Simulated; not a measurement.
C4H8O2, SMILES `CCC(=O)OC`, 14 atoms. Charge 0, multiplicity 1. Hardware: A = 2 threads of a server CPU on a shared host; B = 2 threads of an AMD EPYC 7R13 on a shared host and a share of an NVIDIA H100 80 GB. Correlated methods freeze the cores. Open-shell runs search over several starts.

(1) How many basis functions does each run have, and how long does it take? UKS r2SCAN-D4/def2-TZVPP energy of the cation [A]; RHF-CCSD(T)/def2-TZVPP energy [B]; UKS PBE0-D4/def2-TZVPP energy of the cation [A]; UHF-MP2/def2-QZVPP energy of the cation [B]; RKS SPW92 (LDA)/def2-TZVPP energy [A]; RKS B2PLYP (frozen core)/def2-TZVPP energy [A]; RKS ωB97M-V/def2-SVP energy [A]; RHF-MP2/def2-QZVPP energy [B]; RKS PBE0-D4/def2-SVP energy [A]; RKS PBE-D4/def2-TZVPP energy and forces [A]; RKS PBE0-D4/def2-QZVPP energy [B]; UKS ωB97X-V/def2-TZVPP energy of the cation [A]. (Best estimate.)

Answers

(1) The program gave: Other jobs shared the machine, so times are rough.

| level | job | functions | wall time | peak host memory (GiB) |
| --- | --- | --- | --- | --- |
| RKS SPW92 (LDA)/def2-TZVPP | energy [A] | 298 | 2.6 s | 0.41 |
| RKS PBE0-D4/def2-SVP | energy [A] | 124 | 3.3 s | 0.5 |
| RKS PBE-D4/def2-TZVPP | energy and forces [A] | 298 | 4.7 s | 0.42 |
| RKS ωB97M-V/def2-SVP | energy [A] | 124 | 8.5 s | 0.5 |
| RKS PBE0-D4/def2-QZVPP | energy [B] | 582 | 11 s | 1.1 |
| RHF-CCSD(T)/def2-TZVPP | energy [B] | 298 | 11 s | 0.84 |
| RHF-MP2/def2-QZVPP | energy [B] | 582 | 14 s | 1.2 |
| RKS B2PLYP (frozen core)/def2-TZVPP | energy [A] | 298 | 16 s | 0.92 |
| UHF-MP2/def2-QZVPP | energy of the cation [B] | 582 | 23 s | 1.3 |
| UKS PBE0-D4/def2-TZVPP | energy of the cation [A] | 298 | 30 s | 1.1 |
| UKS r2SCAN-D4/def2-TZVPP | energy of the cation [A] | 298 | 55 s | 1.2 |
| UKS ωB97X-V/def2-TZVPP | energy of the cation [A] | 298 | 83 s | 1.8 |
